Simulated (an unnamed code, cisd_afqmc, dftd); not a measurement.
Reaction: H2O (oxidane, SMILES O) + H+ → H3O+ (SMILES [OH3+])
Each species at its own B3LYP-D3(BJ)/def2-TZVP minimum (unnamed code).

Property: proton affinity (enthalpy at 298 K, B3LYP-D3(BJ) rigid-rotor harmonic-oscillator terms), positive where energy is released, in kcal/mol. UHF or UKS for unpaired electrons; spin-orbit terms are left out. Cores are frozen in correlated methods. Rows without X2C or -DK are non-relativistic. AFQMC is phaseless with a CISD trial state; ± is one standard error, without the phaseless bias. Outlying blocks are dropped, and bars are widened where a walk drifts. Over all cases where full CI ran beside it in this data, AFQMC minus full CI had a median of +0.1 mEh and passed +0.4 mEh in a tenth of the cases. CBS(X,Y): correlation extrapolated as X^-3, Hartree-Fock from the larger set (Q,5: extrapolated as (X+1)exp(-9√X)). A bracket is a step between two methods taken in the basis named. The functionals are non-relativistic, so their misses hold any scalar relativity. '+ core + X2C': CCSD(T) terms for core correlation (cc-pwCVTZ) and scalar relativity (cc-pVTZ-DK).

From measured enthalpies of formation at 298 K: 164.8 kcal/mol (Active Thermochemical Tables 1.112 (ions: stationary electron), as tabulated in the package chemicals). The calculations leave out spin-orbit terms.

| level | program | proton affinity (kcal/mol) | error against that value |
|---|---|---|---|
| HF/cc-pVTZ | unnamed code | 170.4 | 5.6 |
| r2SCAN-D3(BJ)/def2-TZVPD | unnamed code + dftd3 | 165.2 | 0.4 |
| r2SCAN-D4/def2-TZVPD | unnamed code + dftd4 | 165.1 | 0.3 |
| CAM-B3LYP-D3(BJ)/def2-TZVPD | unnamed code + dftd3 | 162.9 | -1.9 |
| MP2/cc-pVDZ | unnamed code | 172.8 | 8.0 |
| CCSD/cc-pVDZ | unnamed code | 173.8 | 9.0 |
| CCSD/CBS(cc-pVTZ,cc-pVQZ) | unnamed code | 166.2 | 1.4 |
| CCSDT(Q)/cc-pVTZ | unnamed code | 168.4 | 3.6 |
| CCSDTQ/cc-pVDZ | unnamed code | 173.8 | 9.0 |
| AFQMC/CISD/cc-pVDZ | cisd_afqmc | 173.7 ± 0.2 | 8.9 |
| AFQMC/CISD/cc-pVTZ | cisd_afqmc | 168.5 ± 0.3 | 3.7 |
| CCSD(T)/CBS(cc-pVQZ,cc-pV5Z) + [CCSDT(Q) - CCSD(T)]/cc-pVDZ + core + X2C | unnamed code | 164.4 | -0.4 |
| CCSD(T)/CBS(cc-pVQZ,cc-pV5Z) + [AFQMC/CISD - CCSD(T)]/cc-pVTZ + core + X2C | unnamed code + cisd_afqmc | 164.5 ± 0.3 | -0.3 |
| CCSD(T)/CBS(cc-pVQZ,cc-pV5Z) + [CCSDT(Q) - CCSD(T)]/cc-pVQZ + [CCSDTQ - CCSDT(Q)]/cc-pVDZ + core + X2C | unnamed code | 164.4 | -0.4 |
